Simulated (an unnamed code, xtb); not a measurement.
Stretching the Cl1–Cl2 bond in Cl2 (multiplicity 1 held). Energies count from the point at 2.013 Å.


Restricted levels (R-, RO-) in cc, def2 and unpolarised 6-31G sets keep to the state of the molecule at rest. Unrestricted levels (U-) break spin symmetry where that is lower. Levels need not reach the same state.

Frozen-core correlation.

Run with the unnamed code; xtb for the GFN methods. Values without a source in brackets are computed. The GFN methods have no spin term and hold the electronic entropy of 300 K.

### Question
One of these levels gives 119.7 kJ/mol for the energy at R = 8.054 Å. Which one is it?
(A) U-MP2/cc-pV(D+d)Z
(B) GFN2-xTB
(C) R-CCSD(T)/cc-pV(D+d)Z

### Answer
C, R-CCSD(T)/cc-pV(D+d)Z. The others give 296.0 (GFN2-xTB), 192.4 (U-MP2/cc-pV(D+d)Z). At this distance restricted CCSD(T) has turned over and lies well below unrestricted CCSD(T) in the same basis: its 119.7 kJ/mol is a failure of the method on a closed-shell reference, not the bond's true energy.

Doubts at one or more of the structures used: a spin-contaminated determinant (U-MP2/cc-pV(D+d)Z); other coupled-cluster roots lie near (R-CCSD(T)/cc-pV(D+d)Z); a restricted determinant that unrestricted orbitals would lower (R-CCSD(T)/cc-pV(D+d)Z).
